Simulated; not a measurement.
Cubic perovskite CsSnBr3, treated with r²SCAN (plane waves, PAW).

Numerical settings: plane-wave cutoff 560 eV, 6×6×6 k mesh, Fermi–Dirac smearing 0.01 eV, scalar-relativistic PAW data made under PBE.

Properties against volume:

| V (Å³/atom) | P (GPa) | direct gap at Γ (eV) | smallest gap on the k mesh (eV) |
|---|---|---|---|
| 37.234 | 1.57 | 5.907 | 0.272 |
| 38.027 | 0.99 | 5.863 | 0.404 |
| 38.819 | 0.46 | 5.821 | 0.528 |
| 39.611 | 0.00 | 5.782 | 0.644 |
| 40.403 | -0.42 | 5.744 | 0.754 |
| 41.195 | -0.79 | 5.707 | 0.857 |
| 41.988 | -1.12 | 5.672 | 0.954 |

The fundamental gap (0.64 eV at the equilibrium volume, with added k points) lies elsewhere than Γ–Γ.

Note: the relaxation could not lower the start's symmetry, so the cell can be a saddle point above a distorted one.

Spin–orbit coupling is not included.
